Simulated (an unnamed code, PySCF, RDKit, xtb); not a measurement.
# Which structure has the formula [C5H9]+?

Only the formula [C5H9]+ is given (charge +1). Aim: find the structure of lowest free energy at 298.15 K, then its properties.

Plan: many cheap relaxations first (GFN2-xTB), then density-functional screening, relaxation at B3LYP/6-31G*, vibrations and a final energy. The numbers are computed, not measured.

4 further runs of the same task are left out: 4 set aside as unsound or not needed.

## 1. Possible bonding patterns

All bonding patterns within simple valence rules are listed by program: one Lewis structure each, at most two rings and one unusual centre or charged pair. O–O, O–halogen and N–halogen bonds and N–N–N chains are not drawn. That gives 40 candidates.

c001 C[C+]1CCC1; c028 C[C@@H]1[CH+][C@@H]1C; c035 [CH2+]C1CCC1; c068 CC1(C)[CH+]C1; c071 C/C=[C+]\CC; c072 C=CCC[CH2+]; c111 [CH2+]/C=C\CC; c133 CC[C@@H]1[CH+]C1; c149 C[CH+]C1CC1; c155 CC1C[CH+]C1; c157 [CH+]=C(C)CC; c207 [CH2+]C=C(C)C; c259 C/C=C/[CH+]C; c266 C/[C+]=C/CC; c282 C[C+]=C(C)C; c288 [CH2+]CC1CC1; c290 C=C([CH2+])CC; c311 [CH2+][C@@H]1C[C@@H]1C; c316 [CH2+][C@H]1C[C@@H]1C; c320 C=C[C@H]([CH2+])C; c335 C/C=[C+]/CC; c403 C[C@H]1[CH+][C@@H]1C; c477 C/[C+]=C\CC; c485 [CH2+]C/C=C/C; c489 [CH+]1CCCC1; c499 [CH2+]C/C=C\C; c586 C=[C+]C(C)C; c662 C=[C+]CCC; c696 [CH2+]C1(C)CC1; c701 C=CC[CH+]C; c719 C[C+]1C[C@@H]1C; c730 [CH+]=CCCC; c738 [CH2+]/C=C/CC; c833 CC[C+]1CC1; c849 C[C@@H]1[CH+]CC1; c882 [CH2+]/C(C)=C/C; c906 [CH+]=CC(C)C; c915 C=C(C)C[CH2+]; c927 [CH2+]/C(C)=C\C; c999 C/C=C\[CH+]C.

Candidates are built by distance geometry, with a force field where one applies, in up to four conformers (letters a to d).

## 2. Cheap relaxation of all starts

All 66 starts are relaxed the same way. One of them, c696a (enumerated, embedded by distance geometry and MMFF94), in full:

Input file start.xyz:

```xyz
14
c696a
C     -1.772138     0.837137     0.943372
C     -0.632750     1.197933     0.132194
C     -0.137854     0.157878    -0.776301
C      0.357513     2.165396     0.821266
C     -0.524549     2.691485    -0.265180
H     -1.620896     0.372900     1.943260
H     -2.769307     1.013561     0.581212
H     -0.837860    -0.092156    -1.484568
H      0.783594     0.515617    -1.362771
H      0.175546    -0.737874    -0.212495
H      1.451126     2.007166     0.569861
H      0.254869     2.472733     1.861098
H     -0.070820     2.920763    -1.216275
H     -1.290854     3.401205     0.008568
```

Run with:

```bash
$ xtb start.xyz --gfn 2 --opt --chrg 1
```

Log, cut to the lines that bear on the results:

```text
* xtb version 6.7.1
[...]
          :  # basis functions                  29          :
[...]
          :  # electrons                        28          :
[...]
          :  Hamiltonian                  GFN2-xTB          :
[...]
          :  net charge                          1          :
          :  unpaired electrons                  0          :
[...]
   *** convergence criteria satisfied after 15 iterations ***
[...]
   *** GEOMETRY OPTIMIZATION CONVERGED AFTER 24 ITERATIONS ***
[...]
   *** convergence criteria satisfied after 3 iterations ***
[...]
         ::                     SUMMARY                     ::
         :::::::::::::::::::::::::::::::::::::::::::::::::::::
         :: total energy             -14.773732012697 Eh    ::
         :: gradient norm              0.000207840568 Eh/a0 ::
         :: HOMO-LUMO gap              2.652699167205 eV    ::
         ::.................................................::
         :: SCC energy               -15.031543775831 Eh    ::
         :: -> isotropic ES            0.097206457060 Eh    ::
         :: -> anisotropic ES         -0.014358268332 Eh    ::
         :: -> anisotropic XC          0.016082120049 Eh    ::
         :: -> dispersion             -0.006041661229 Eh    ::
         :: repulsion energy           0.257811763134 Eh    ::
         :: add. restraining           0.000000000000 Eh    ::
         :: total charge               1.000000000000 e     ::
         :::::::::::::::::::::::::::::::::::::::::::::::::::::
[...]
        14        2.0000           -0.6323588             -17.2074 (HOMO)
        15                         -0.5348739             -14.5547 (LUMO)
[...]
          | TOTAL ENERGY              -14.773732012697 Eh   |
          | GRADIENT NORM               0.000207840568 Eh/α |
          | HOMO-LUMO GAP               2.652699167205 eV   |
           -------------------------------------------------
[...]
```

## 3. The minima found

66 of the 66 relaxations converged; 21 ended on a minimum already found. 45 distinct structures remain, the lowest 22 here:

| label | start | SMILES after | spin | energy (kcal/mol) | note |
| --- | --- | --- | --- | --- | --- |
| c489a | drawn | [CH+]1CCCC1 | singlet | 0.0 |  |
| c001a | drawn | C[C+]1CCC1 | singlet | 3.5 |  |
| c485a | drawn | C/C=C/[CH+]C | singlet | 5.7 | bonds changed |
| c999a | drawn | C/C=C\[CH+]C | singlet | 8.2 |  |
| c320b | drawn | [CH2+]C=C(C)C | singlet | 8.9 | bonds changed |
| c149a | drawn | C[CH+]C1CC1 | singlet | 9.6 |  |
| c259b | drawn | C/C=C/[CH+]C | singlet | 9.8 |  |
| c207a | drawn | [CH2+]C=C(C)C | singlet | 10.1 |  |
| c288b | drawn | C[CH+]C1CC1 | singlet | 11.2 | bonds changed |
| c999b | drawn | C/C=C\[CH+]C | singlet | 12.6 |  |
| c701a | drawn | [CH2+][C@@H]1C[C@H]1C | singlet | 18.2 | bonds changed |
| c882a | drawn | [CH2+]/C(C)=C/C | singlet | 18.5 |  |
| c915b | drawn | C=C(C)[CH+]C | singlet | 19.4 | bonds changed |
| c927a | drawn | [CH2+]/C(C)=C\C | singlet | 19.7 |  |
| c311a | drawn | [CH2+][C@@H]1C[C@@H]1C | singlet | 20.1 |  |
| c696a | drawn | [CH2+]C1(C)CC1 | singlet | 21.3 |  |
| c282a | drawn | C[C+]=C(C)C | singlet | 21.4 |  |
| c738b | drawn | [CH2+]/C=C/CC | singlet | 21.9 |  |
| c155a | drawn | CC1C[CH+]C1 | singlet | 22.0 |  |
| c133a | drawn | [CH2+]/C=C/CC | singlet | 22.3 | bonds changed |
| c849a | drawn | C[C@@H]1[CH+]CC1 | singlet | 22.7 |  |
| c719a | drawn | C[C+]1C[C@@H]1C | singlet | 24.5 |  |

## 4. Screening with a density functional

A choice of the minima (the low ones first, few conformers of a pattern, up to a cap) and the lowest that fell apart get a single point at r2SCAN-D4/def2-SVP on the tight-binding geometry, and one at HF/STO-3G for comparison. The lowest singlets are also tried as triplets at the same geometry (label ending in t). Within 40 kcal/mol but not screened, among others: c282a, c738b, c155a, c133a, c849a, c719a, c157a, c072a, c266b, c157b and 10 more. The first, c489a:

Input file input.yaml:

```yaml
crystal:
  periodic: [false, false, false]
  atoms:
    - symbol: C
      position_ang: [-0.671613, 1.833506, -0.598850]
    - symbol: C
      position_ang: [0.517742, 2.311066, -1.232464]
    - symbol: C
      position_ang: [1.671263, 1.484942, -0.651013]
    - symbol: C
      position_ang: [0.988336, 0.199985, -0.162160]
    - symbol: C
      position_ang: [-0.438929, 0.651221, 0.170958]
    - symbol: H
      position_ang: [-1.637999, 2.312179, -0.691482]
    - symbol: H
      position_ang: [0.373827, 2.082183, -2.306792]
    - symbol: H
      position_ang: [0.641491, 3.399152, -1.232506]
    - symbol: H
      position_ang: [2.115097, 2.028583, 0.183722]
    - symbol: H
      position_ang: [2.456465, 1.287851, -1.375140]
    - symbol: H
      position_ang: [0.951636, -0.545214, -0.957767]
    - symbol: H
      position_ang: [1.499328, -0.244396, 0.687079]
    - symbol: H
      position_ang: [-1.224437, -0.109018, 0.103581]
    - symbol: H
      position_ang: [-0.510265, 0.981580, 1.225565]
basis:
  gaussian: {orbitals: def2-SVP}
hamiltonian: {xc: {name: r2SCAN}, dispersion: d4}
total_charge: 1
scf: {lower_state_search: "off"}
```

Run with:

```bash
$ dft run input.yaml --threads 2 --pin off --max-ram 4350MiB --events-out events.jsonl --progress --plain --runs-dir runs
```

Log, cut to the lines that bear on the results:

```text
Warning: RAYON_NUM_THREADS=2 ignored (pool sized by the plan → 2); use --threads N
Functional definition: r2SCAN
  name "r2SCAN"
[...]
1312 factors; their error is unknown
[...]
mean field -5316.00965366 eV, -195.3597514511 hartree, gradient 3.8e-6 eV, S^2 0.000000; 0 other end points of the search recorded, 0 dependent functions left out
reference -5316.00966314 eV, -195.3597517997 hartree; 19, 19 occupied and 96, 96 virtual orbitals, 1312 factors
Total energy: -5316.06790817 eV, -195.3618922648 hartree
Checks for a lower state left out: stability, starts, cluster_reference, orbital_swaps, neighbouring_geometries, increment
```

Wall time 1.8 s (2 threads of Arm Neoverse V2, shared host).

Relative energies in kcal/mol, each column from its lowest structure that stays in one piece:

```csv
label,SMILES,spin,GFN2-xTB,HF/STO-3G,r2SCAN-D4/def2-SVP
c485a,C/C=C/[CH+]C,singlet,5.7,13.8,0.0
c999a,C/C=C\[CH+]C,singlet,8.2,16.5,2.8
c320b,[CH2+]C=C(C)C,singlet,8.9,17.1,5.0
c207a,[CH2+]C=C(C)C,singlet,10.1,17.1,5.1
c259b,C/C=C/[CH+]C,singlet,9.8,17.7,5.5
c489a,[CH+]1CCCC1,singlet,0.0,0.0,8.5
c999b,C/C=C\[CH+]C,singlet,12.6,23.9,9.2
c149a,C[CH+]C1CC1,singlet,9.6,23.8,11.1
c882a,[CH2+]/C(C)=C/C,singlet,18.5,25.0,11.8
c288b,C[CH+]C1CC1,singlet,11.2,25.5,12.7
c915b,C=C(C)[CH+]C,singlet,19.4,26.4,14.4
c927a,[CH2+]/C(C)=C\C,singlet,19.7,26.6,14.7
c001a,C[C+]1CCC1,singlet,3.5,12.5,17.2
c701a,[CH2+][C@@H]1C[C@H]1C,singlet,18.2,32.4,17.9
c311a,[CH2+][C@@H]1C[C@@H]1C,singlet,20.1,34.3,20.2
c696a,[CH2+]C1(C)CC1,singlet,21.3,35.8,22.2
c485at,C/C=C/[CH+]C,triplet,–,–,63.0
c320bt,[CH2+]C=C(C)C,triplet,–,–,66.9
```

Measured from c485a, GFN2-xTB misplaces c001a by 19 kcal/mol against r2SCAN-D4/def2-SVP, so minima dropped on its energies alone could hide the lowest isomer.

## 5. Third filter: density-functional geometries

6 candidates are relaxed at B3LYP/6-31G* (chosen among the lowest in one piece). The first, c485a:

Input file input.yaml:

```yaml
crystal:
  periodic: [false, false, false]
  atoms:
    - {symbol: C, position_ang: [-0.565674, 3.328268, -1.441444]}
    - {symbol: C, position_ang: [0.215009, 2.112796, -1.408360]}
    - {symbol: C, position_ang: [0.386993, 1.321217, -0.291447]}
    - {symbol: C, position_ang: [1.148132, 0.170687, -0.316104]}
    - {symbol: C, position_ang: [1.366884, -0.694192, 0.820561]}
    - {symbol: H, position_ang: [-1.327623, 3.255009, -2.225839]}
    - {symbol: H, position_ang: [-1.026550, 3.577170, -0.489363]}
    - {symbol: H, position_ang: [0.696624, 1.811747, -2.333750]}
    - {symbol: H, position_ang: [0.062392, 4.157449, -1.786652]}
    - {symbol: H, position_ang: [-0.090615, 1.613310, 0.635854]}
    - {symbol: H, position_ang: [1.622084, -0.114849, -1.250392]}
    - {symbol: H, position_ang: [2.443052, -0.808322, 0.993987]}
    - {symbol: H, position_ang: [1.048869, -1.713380, 0.572170]}
    - {symbol: H, position_ang: [0.872468, -0.356651, 1.727358]}
basis:
  gaussian:
    orbitals: 6-31G_st_-spherical.json
total_charge: 1
magnetization:
  spin_polarized: false
  initial_magnetization: 0
hamiltonian:
  xc: {name: B3LYP}
scf:
  lower_state_search: off
relax:
  f_tol: 0.003
```

The basis set 6-31G* is read from a file made from the Basis Set Exchange's data (not shown).

Run with:

```bash
$ dft run input.yaml --threads 2 --pin off --max-ram 4350MiB --events-out events.jsonl --progress --plain --runs-dir runs
```

Log, cut to the lines that bear on the results:

```text
Warning: RAYON_NUM_THREADS=2 ignored (pool sized by the plan → 2); use --threads N
[...]
Functional definition: B3LYP
  name "B3LYP"
[...]
1134 factors; integrals over basis functions are off by at most 3.8e-4 eV
[...]
mean field -5323.94999731 eV, -195.6515536981 hartree, gradient 6.0e-6 eV, S^2 0.000000; 0 other end points of the search recorded, 0 dependent functions left out
[...]
Atom 10 at     1.597125    -0.074393    -1.253905 Å, force    -0.000445     0.001195     0.000365 eV/Å
Atom 11 at     2.473677    -0.824567     0.974430 Å, force     0.000141     0.000188    -0.001908 eV/Å
Atom 12 at     1.062131    -1.743514     0.542316 Å, force     0.000688     0.000108    -0.000687 eV/Å
Atom 13 at     0.903838    -0.425137     1.754319 Å, force    -0.000935     0.000179     0.000631 eV/Å
Dipole moment:     0.090115    -0.055192    -0.175131 e Å
Checks for a lower state left out: stability, starts, cluster_reference, orbital_swaps, neighbouring_geometries, increment
```

Wall time 7.8 s (2 threads of Arm Neoverse V2, shared host).

Energy change by step (eV): 0.0000, -0.0285, -0.0341, -0.0343, -0.0344.

After the run. Bond lengths: C1–C2 1.467 Å, C2–C3 1.388 Å, C3–C4 1.388 Å, C4–C5 1.467 Å, C1–H6 1.103 Å, C1–H7 1.091 Å, C2–H8 1.092 Å, C1–H9 1.103 Å, C3–H10 1.088 Å, C4–H11 1.092 Å, C5–H12 1.103 Å, C5–H13 1.103 Å, C5–H14 1.091 Å. Some angles: C1–C2–C3 125.5°, C2–C3–C4 119.7°, C3–C4–C5 125.5°, C1–C2–H8 116.7°, C3–C2–H8 117.7°, C2–C1–H6 109.2°, C2–C1–H7 113.9°, C2–C1–H9 109.1°, C2–C3–H10 120.1°, C4–C3–H10 120.1°.

## 6. The relaxed candidates

```
label     spin  r2SCAN-D4/def2-SVP (kcal/mol)  B3LYP/6-31G*, relaxed (kcal/mol)   time                   note
c485a  singlet                            0.0                               0.0  7.8 s                       
c999a  singlet                            2.8                               3.1  7.8 s                       
c259b  singlet                            5.5                               3.1   28 s  same minimum as c999a
c320b  singlet                            5.0                               5.0   23 s                       
c207a  singlet                            5.1                               5.0   45 s  same minimum as c320b
c489a  singlet                            8.5                              12.2   15 s
```

c485a: Bond lengths: C1–C2 1.467 Å, C2–C3 1.388 Å, C3–C4 1.388 Å, C4–C5 1.467 Å, C1–H6 1.103 Å, C1–H7 1.091 Å, C2–H8 1.092 Å, C1–H9 1.103 Å, C3–H10 1.088 Å, C4–H11 1.092 Å, C5–H12 1.103 Å, C5–H13 1.103 Å, C5–H14 1.091 Å. Some angles: C1–C2–C3 125.5°, C2–C3–C4 119.7°, C3–C4–C5 125.5°, C1–C2–H8 116.7°, C3–C2–H8 117.7°, C2–C1–H6 109.2°, C2–C1–H7 113.9°, C2–C1–H9 109.1°, C2–C3–H10 120.1°, C4–C3–H10 120.1°.

c999a: Bond lengths: C1–C2 1.471 Å, C2–C3 1.392 Å, C3–C4 1.387 Å, C4–C5 1.467 Å, C1–H6 1.090 Å, C1–H7 1.102 Å, C1–H8 1.102 Å, C2–H9 1.091 Å, C3–H10 1.087 Å, C4–H11 1.090 Å, C5–H12 1.103 Å, C5–H13 1.103 Å, C5–H14 1.091 Å. Some angles: C1–C2–C3 129.5°, C2–C3–C4 123.2°, C3–C4–C5 124.8°, C1–C2–H9 114.8°, C3–C2–H9 115.7°, C2–C1–H6 116.0°, C2–C1–H7 108.5°, C2–C1–H8 108.4°, C2–C3–H10 118.1°, C4–C3–H10 118.7°.

c259b: Bond lengths: C1–C2 1.467 Å, C2–C3 1.387 Å, C3–C4 1.392 Å, C4–C5 1.471 Å, C1–H6 1.103 Å, C1–H7 1.091 Å, C1–H8 1.103 Å, C2–H9 1.090 Å, C3–H10 1.087 Å, C4–H11 1.091 Å, C5–H12 1.102 Å, C5–H13 1.102 Å, C5–H14 1.090 Å. Some angles: C1–C2–C3 124.8°, C2–C3–C4 123.2°, C3–C4–C5 129.5°, C1–C2–H9 116.4°, C3–C2–H9 118.8°, C2–C1–H6 109.1°, C2–C1–H7 114.0°, C2–C1–H8 109.1°, C2–C3–H10 118.7°, C4–C3–H10 118.1°.

c320b: Bond lengths: C1–C2 1.362 Å, C2–C3 1.424 Å, C3–C4 1.480 Å, C3–C5 1.478 Å, C1–H6 1.086 Å, C1–H7 1.087 Å, C2–H8 1.087 Å, C4–H9 1.107 Å, C4–H10 1.094 Å, C4–H11 1.093 Å, C5–H12 1.103 Å, C5–H13 1.089 Å, C5–H14 1.099 Å. Some angles: C1–C2–C3 124.0°, C2–C3–C4 118.1°, C2–C3–C5 124.4°, C4–C3–C5 117.5°, C1–C2–H8 118.9°, C3–C2–H8 117.1°, C2–C1–H6 123.3°, C2–C1–H7 120.4°, C3–C4–H9 106.6°, C3–C4–H10 112.8°.

## 7. Harmonic analysis of the finalists

The lowest few in one piece go on as finalists (c489a drops out). Harmonic vibrations at B3LYP/6-31G* test each finalist and give the zero-point energy and the thermal terms. The first, c485a:

Input file input.yaml:

```yaml
crystal:
  periodic: [false, false, false]
  atoms:
    - {symbol: C, position_ang: [-0.572762, 3.352252, -1.470298]}
    - {symbol: C, position_ang: [0.208909, 2.114049, -1.383989]}
    - {symbol: C, position_ang: [0.365777, 1.337190, -0.244911]}
    - {symbol: C, position_ang: [1.135452, 0.183803, -0.298933]}
    - {symbol: C, position_ang: [1.385684, -0.727294, 0.823071]}
    - {symbol: H, position_ang: [-1.329729, 3.247716, -2.265363]}
    - {symbol: H, position_ang: [-1.051688, 3.639404, -0.532817]}
    - {symbol: H, position_ang: [0.706641, 1.782543, -2.297304]}
    - {symbol: H, position_ang: [0.079529, 4.167016, -1.826581]}
    - {symbol: H, position_ang: [-0.112538, 1.631190, 0.686546]}
    - {symbol: H, position_ang: [1.597125, -0.074393, -1.253905]}
    - {symbol: H, position_ang: [2.473677, -0.824567, 0.974430]}
    - {symbol: H, position_ang: [1.062131, -1.743514, 0.542316]}
    - {symbol: H, position_ang: [0.903838, -0.425137, 1.754319]}
basis:
  gaussian:
    orbitals: 6-31G_st_-spherical.json
total_charge: 1
hamiltonian:
  xc: {name: B3LYP}
scf:
  lower_state_search: "off"
phonons: {}
```

The basis set 6-31G* is read from a file made from the Basis Set Exchange's data (not shown).

Run with:

```bash
$ dft run input.yaml --threads 2 --pin off --max-ram 4350MiB --events-out events.jsonl --progress --plain --runs-dir runs
```

Log, cut to the lines that bear on the results:

```text
Warning: RAYON_NUM_THREADS=2 ignored (pool sized by the plan → 2); use --threads N
[... 2 set-up lines as earlier in the session ...]
[...]
1134 factors; integrals over basis functions are off by at most 3.9e-4 eV
[...]
mean field -5323.98437427 eV, -195.6528170282 hartree, gradient 5.0e-6 eV, S^2 0.000000; 0 other end points of the search recorded, 0 dependent functions left out
[...]
Atom 13 at     0.903838    -0.425137     1.754319 Å, force    -0.000937     0.000179     0.000638 eV/Å
Dipole moment:     0.090114    -0.055192    -0.175131 e Å
Vibrations: 109.78 142.42 191.08 200.46 300.53 453.09 475.58 787.37 858.65 912.15 956.46 1015.27 1064.38 1094.88 1134.98 1219.21 1291.60 1317.60 1340.35 1384.45 1389.66 1453.41 1459.61 1460.86 1486.57 1553.66 1647.52 3012.17 3014.66 3047.50 3047.75 3163.57 3166.40 3180.54 3180.59 3208.08 [...]
Checks for a lower state left out: stability, starts, cluster_reference, orbital_swaps, neighbouring_geometries, increment
```

It took 1.9 min on 2 threads of Arm Neoverse V2, shared host.

## 8. Zero-point energy and free-energy terms

At 298.15 K and 1 atm, ideal gas, rigid rotor and harmonic oscillator:

```
label         SMILES     spin  point group  lowest mode (cm⁻¹)  zero-point (kcal/mol)  G − E (kcal/mol)
c485a   C/C=C/[CH+]C  singlet          C2v                 110                   78.2              60.0
c999a   C/C=C\[CH+]C  singlet           Cs                 141                   78.4              59.8
c320b  [CH2+]C=C(C)C  singlet           C1                  90                   78.2              59.0
```

Chiral structures get −RT ln 2 for their mirror image.

## 9. Last filter: a higher level

Each finalist gets a single point at CCSD(T)/def2-SVP + MP2/def2-TZVPP - MP2/def2-SVP.

c485a, CCSD(T)/def2-SVP:

input.yaml, as its differences from that of step 7:

```diff
@@ -19,8 +19,6 @@
   gaussian:
-    orbitals: 6-31G_st_-spherical.json
+    orbitals: def2-SVP
 total_charge: 1
-hamiltonian:
-  xc: {name: B3LYP}
-scf:
-  lower_state_search: "off"
-phonons: {}
+correlation:
+  method: ccsd_t
+  frozen_orbitals: {C: 1, H: 0}
```

Run with:

```bash
$ dft run input.yaml --threads 2 --pin off --max-ram 4350MiB --events-out events.jsonl --progress --plain --runs-dir runs
```

Log, cut to the lines that bear on the results:

```text
Warning: RAYON_NUM_THREADS=2 ignored (pool sized by the plan → 2); use --threads N
Functional definition: HF
  name "HF"
[...]
1197 factors; integrals over basis functions are off by at most 1.3e-3 eV
[...]
mean field -5283.56303771 eV, -194.1673603083 hartree, gradient 1.0e-6 eV, S^2 0.000000; 0 other end points of the search recorded, 0 dependent functions left out
5 core orbitals not correlated: weight in the atoms' cores, before any rotation towards them, 1.000 or more for the frozen orbitals, at most 0.000 for the correlated occupied ones
reference -5283.56303771 eV, -194.1673603083 hartree; 14, 14 occupied and 96, 96 virtual orbitals, 1197 factors
second order -17.94339951 eV of doubles, -0.00000000 eV of singles
cycle   1  -18.96588304 eV  change    -1.0e0 eV  update   1.0e-1
[...]
cycle   9  -19.60372137 eV  change    6.8e-6 eV  update   2.4e-5
perturbative correction -0.70535382 eV, -0.0259212749 hartree
Total energy: -5303.87211291 eV, -194.9137050557 hartree
```

Wall time 11 s (2 threads of Arm Neoverse V2, shared host); peak memory 0.64 GiB.

## 10. c485a at MP2/def2-TZVPP

Input file input.yaml:

```yaml
crystal:
  periodic: [false, false, false]
  atoms:
    - symbol: C
      position_ang: [-0.572762, 3.352252, -1.470298]
    - symbol: C
      position_ang: [0.208909, 2.114049, -1.383989]
    - symbol: C
      position_ang: [0.365777, 1.337190, -0.244911]
    - symbol: C
      position_ang: [1.135452, 0.183803, -0.298933]
    - symbol: C
      position_ang: [1.385684, -0.727294, 0.823071]
    - symbol: H
      position_ang: [-1.329729, 3.247716, -2.265363]
    - symbol: H
      position_ang: [-1.051688, 3.639404, -0.532817]
    - symbol: H
      position_ang: [0.706641, 1.782543, -2.297304]
    - symbol: H
      position_ang: [0.079529, 4.167016, -1.826581]
    - symbol: H
      position_ang: [-0.112538, 1.631190, 0.686546]
    - symbol: H
      position_ang: [1.597125, -0.074393, -1.253905]
    - symbol: H
      position_ang: [2.473677, -0.824567, 0.974430]
    - symbol: H
      position_ang: [1.062131, -1.743514, 0.542316]
    - symbol: H
      position_ang: [0.903838, -0.425137, 1.754319]
basis:
  gaussian: {orbitals: def2-TZVPP}
correlation: {method: mp2, frozen_orbitals: {C: 1, H: 0}}
total_charge: 1
```

Run with:

```bash
$ dft run input.yaml --threads 2 --pin off --max-ram 4350MiB --events-out events.jsonl --progress --plain --runs-dir runs
```

Log, cut to the lines that bear on the results:

```text
Warning: RAYON_NUM_THREADS=2 ignored (pool sized by the plan → 2); use --threads N
[... 2 set-up lines as earlier in the session ...]
[...]
1634 factors; integrals over basis functions are off by at most 1.2e-3 eV
[...]
mean field -5289.40486604 eV, -194.3820435395 hartree, gradient 2.8e-6 eV, S^2 0.000000; 0 other end points of the search recorded, 0 dependent functions left out
5 core orbitals not correlated: weight in the atoms' cores, before any rotation towards them, 1.000 or more for the frozen orbitals, at most 0.000 for the correlated occupied ones
reference -5289.40486604 eV, -194.3820435395 hartree; 14, 14 occupied and 262, 262 virtual orbitals, 1634 factors
second order -21.76671745 eV of doubles, -0.00000000 eV of singles
Total energy: -5311.17158349 eV, -195.1819556519 hartree
```

Run time: 6 s. Hardware: 2 threads of Arm Neoverse V2, shared host; peak memory 0.7 GiB.

(Part 1 of 2 ends here.)
